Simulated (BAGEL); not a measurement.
**H2SO4 (SMILES O=S(=O)(O)O) at PBE0/def2-SVP (density fitting with cc-pvqz-jkfit)**

What is the energy change on altering one bond length of H2SO4 at PBE0/def2-SVP (density fitting with cc-pvqz-jkfit)? 

The results are computed with BAGEL 1.2.2.

6 further runs of the same task are left out: 6 that didn't finish.

### 1 The structure to begin with

The species is H2SO4 (7 atoms), meant as a singlet with charge 0. As SMILES, `O=S(=O)(O)O`. The shape is that of a PBE0-D4/def2-TZVP optimisation. This is one conformer, not always the lowest.

Bond lengths: O1–S2 1.409 Å, S2–O3 1.426 Å, S2–O4 1.579 Å, S2–O5 1.580 Å, O4–H6 0.966 Å, O5–H7 0.966 Å. Angles: O1–S2–O3 123.8°, O1–S2–O4 106.4°, O1–S2–O5 106.5°, O3–S2–O4 108.0°, O3–S2–O5 107.9°, O4–S2–O5 102.2°, S2–O4–H6 108.8°, S2–O5–H7 108.8°.

### 2 A single-point energy at PBE0/def2-SVP (density fitting with cc-pvqz-jkfit)

Input file input.json:

```json
{ "bagel": [

{
  "title": "molecule",
  "basis": "svp",
  "df_basis": "cc-pvqz-jkfit",
  "angstrom": true,
  "geometry": [
    { "atom": "O", "xyz": [       0.378560,      -1.582120,       0.852810 ] },
    { "atom": "S", "xyz": [      -0.025180,      -0.469810,       0.088090 ] },
    { "atom": "O", "xyz": [      -0.941220,      -0.546190,      -1.001730 ] },
    { "atom": "O", "xyz": [      -0.574200,       0.600630,       1.111480 ] },
    { "atom": "O", "xyz": [       1.296500,       0.218440,      -0.436390 ] },
    { "atom": "H", "xyz": [      -1.246070,       1.137720,       0.671090 ] },
    { "atom": "H", "xyz": [       1.111610,       0.641340,      -1.285360 ] }
  ]
},

{ "title": "ks", "xc_func": "pbe0" },

{ "title": "print", "file": "orbitals.molden", "orbitals": true }

]}
```

On the command line:

```bash
BAGEL_NUM_THREADS=1 BAGEL input.json > input.out
```

What it wrote:

```text
* using 1 threads per process

  ===============================================================
  ===============================================================

  *** Geometry ***

  { "atom" : "O", "xyz" : [      0.715375,     -2.989773,      1.611577 ] },
  { "atom" : "S", "xyz" : [     -0.047583,     -0.887812,      0.166466 ] },
  { "atom" : "O", "xyz" : [     -1.778648,     -1.032150,     -1.892995 ] },
  { "atom" : "O", "xyz" : [     -1.085081,      1.135026,      2.100393 ] },
  { "atom" : "O", "xyz" : [      2.450030,      0.412792,     -0.824658 ] },
  { "atom" : "H", "xyz" : [     -2.354731,      2.149979,      1.268176 ] },
  { "atom" : "H", "xyz" : [      2.100638,      1.211957,     -2.428978 ] },

  Number of auxiliary basis functions:      674

  Since a DF basis is specified, we compute 2- and 3-index integrals:
    o Being stored without compression. Storage requirement is 0.038 GB

  Number of basis functions:       84
  Number of electrons      :       50

    * METHOD: MOLECULE                             0.44

  *** Kohn-Sham DFT ***

    * Removing 13872 points whose weight is below 1.00e-10
    * Grid points: 90470

  === Nuclear Repulsion ===
   290.8838037208

       - DIIS with orbital gradients will be used.

  === KS iteration (pbe0 / svp) ===
      0       -640.13643228          0.16752205           0.42
      1       -540.56120130          0.27258251           0.37
      2       -629.96226781          0.14852999           0.41
      3       -639.33097625          0.20516131           0.38
      4       -690.24022965          0.11680167           0.41
      5       -683.69118354          0.12366349           0.39
      6       -687.75437295          0.11577751           0.38
      7       -690.21375569          0.10425253           0.40
      8       -658.30072755          0.22143972           0.38
      9       -697.46105443          0.05793724           0.40
     10       -699.30699396          0.01446098           0.39
     11       -699.28080577          0.01529979           0.40
     12       -699.39588631          0.00402224           0.41
     13       -699.40436786          0.00122635           0.39
     14       -699.40519489          0.00015004           0.43
     15       -699.40520416          0.00001284           0.39
     16       -699.40520426          0.00000464           0.41
     17       -699.40520426          0.00000244           0.42
     18       -699.40520427          0.00000083           0.38
     19       -699.40520427          0.00000033           0.42
     20       -699.40520427          0.00000008           0.39
     21       -699.40520427          0.00000003           0.39
     22       -699.40520427          0.00000001           0.40
     23       -699.40520427          0.00000000           0.36
    * SCF iteration converged.

    * Permanent dipole moment:
           (    0.223974,    -1.432046,     0.635064) a.u.

    * METHOD: KS                                   9.90

    * METHOD: PRINT                                0.01

  ===============================================================
```

Run time: 11 s. Hardware: 1 thread of Arm Neoverse V2, shared host; peak memory 0.4 GiB.

### 3 The distorted shape

Input file input.json:

```json
{ "bagel" : [

{
  "title" : "molecule",
  "basis" : "svp",
  "df_basis" : "cc-pvqz-jkfit",
  "angstrom" : true,
  "geometry" : [
    { "atom" : "O", "xyz" : [    1.111397,   -1.521016,    1.724672 ] },
    { "atom" : "S", "xyz" : [    0.707657,   -0.408706,    0.959952 ] },
    { "atom" : "O", "xyz" : [   -0.941220,   -0.546190,   -1.001730 ] },
    { "atom" : "O", "xyz" : [    0.158637,    0.661734,    1.983342 ] },
    { "atom" : "O", "xyz" : [    2.029337,    0.279544,    0.435472 ] },
    { "atom" : "H", "xyz" : [   -0.513233,    1.198824,    1.542952 ] },
    { "atom" : "H", "xyz" : [    1.844447,    0.702444,   -0.413498 ] }
  ]
},
{ "title" : "ks", "xc_func" : "pbe0", "charge" : 0 },
{ "title" : "print", "file" : "orbitals.molden", "orbitals" : true }

]}
```

On the command line:

```bash
BAGEL_NUM_THREADS=1 BAGEL input.json > input.out
```

What it wrote:

```text
* using 1 threads per process

  ===============================================================
  ===============================================================

  *** Geometry ***

  { "atom" : "O", "xyz" : [      2.100236,     -2.874304,      3.259158 ] },
  { "atom" : "S", "xyz" : [      1.337278,     -0.772342,      1.814046 ] },
  { "atom" : "O", "xyz" : [     -1.778648,     -1.032150,     -1.892995 ] },
  { "atom" : "O", "xyz" : [      0.299780,      1.250496,      3.747973 ] },
  { "atom" : "O", "xyz" : [      3.834891,      0.528262,      0.822923 ] },
  { "atom" : "H", "xyz" : [     -0.969870,      2.265449,      2.915757 ] },
  { "atom" : "H", "xyz" : [      3.485500,      1.327427,     -0.781398 ] },

  Number of auxiliary basis functions:      674

  Since a DF basis is specified, we compute 2- and 3-index integrals:
    o Being stored without compression. Storage requirement is 0.038 GB

  Number of basis functions:       84
  Number of electrons      :       50

    * METHOD: MOLECULE                             0.46

  *** Kohn-Sham DFT ***

    * Removing 12432 points whose weight is below 1.00e-10
    * Grid points: 91910

  === Nuclear Repulsion ===
   257.0025577431

       - DIIS with orbital gradients will be used.

  === KS iteration (pbe0 / svp) ===
      0       -638.95080285          0.17068330           0.41
      1       -427.94035594          0.18705503           0.40
      2       -581.80135905          0.17475723           0.42
      3       -674.52104055          0.09707178           0.37
      4       -689.13798759          0.06821335           0.41
      5       -695.58883481          0.05507004           0.39
      6       -698.74932491          0.02697632           0.41
      7       -697.67300012          0.04097504           0.40
      8       -698.05531137          0.03382555           0.38
      9       -699.11887744          0.01191464           0.41
     10       -699.12336983          0.01049652           0.38
     11       -699.18724718          0.00125107           0.41
     12       -699.18847254          0.00062749           0.39
     13       -699.18884965          0.00012531           0.41
     14       -699.18886598          0.00003026           0.41
     15       -699.18886754          0.00001709           0.37
     16       -699.18886812          0.00001184           0.41
     17       -699.18886864          0.00000881           0.38
     18       -699.18886926          0.00000829           0.41
     19       -699.18886928          0.00000945           0.41
     20       -699.18886974          0.00000554           0.36
     21       -699.18886975          0.00000471           0.41
     22       -699.18886979          0.00000332           0.39
     23       -699.18886980          0.00000220           0.41
     24       -699.18886981          0.00000128           0.41
     25       -699.18886981          0.00000133           0.37
     26       -699.18886981          0.00000067           0.41
     27       -699.18886982          0.00000074           0.38
     28       -699.18886982          0.00000055           0.41
     29       -699.18886982          0.00000045           0.40
     30       -699.18886982          0.00000033           0.39
     31       -699.18886982          0.00000045           0.41
     32       -699.18886982          0.00000019           0.38
     33       -699.18886982          0.00000013           0.41
     34       -699.18886982          0.00000009           0.38
     35       -699.18886982          0.00000007           0.41
     36       -699.18886982          0.00000005           0.41
     37       -699.18886982          0.00000005           0.38
     38       -699.18886982          0.00000008           0.41
     39       -699.18886982          0.00000003           0.38
     40       -699.18886982          0.00000002           0.41
     41       -699.18886982          0.00000001           0.41
     42       -699.18886982          0.00000001           0.38
    * SCF iteration converged.

    * Permanent dipole moment:
           (   -0.217542,    -1.489006,     0.115171) a.u.

    * METHOD: KS                                  17.52

    * METHOD: PRINT                                0.01

  ===============================================================
```

Wall time 18 s (1 thread of Arm Neoverse V2, shared host); peak memory 0.4 GiB.

### 4 Summary of results

At PBE0/def2-SVP (density fitting with cc-pvqz-jkfit):

```
                                                         quantity          value
                                        first shape: total energy  -699.40520 Eh
                                       first shape: dipole moment         4.02 D
                                         first shape: HOMO energy       -9.42 eV
                                         first shape: LUMO energy        0.53 eV
                                       first shape: HOMO–LUMO gap        9.94 eV
                                    distorted shape: total energy  -699.18887 Eh
                                   distorted shape: dipole moment         3.84 D
                                     distorted shape: HOMO energy       -7.71 eV
                                     distorted shape: LUMO energy       -4.50 eV
                                   distorted shape: HOMO–LUMO gap        3.20 eV
energy change with the S2–O3 bond stretched from 1.426 to 2.566 Å       5.887 eV
```

**Reading.** One bond (distorted shape) is far stretched, which a spin-restricted single reference describes badly; a broken-symmetry solution may lie lower. With the S2–O3 bond stretched from 1.426 to 2.566 Å the energy rises by 5.89 eV (568 kJ/mol). The first shape isn't relaxed at this level, so the change isn't measured from a minimum. A restricted reference can't describe the breaking bond well at this length.
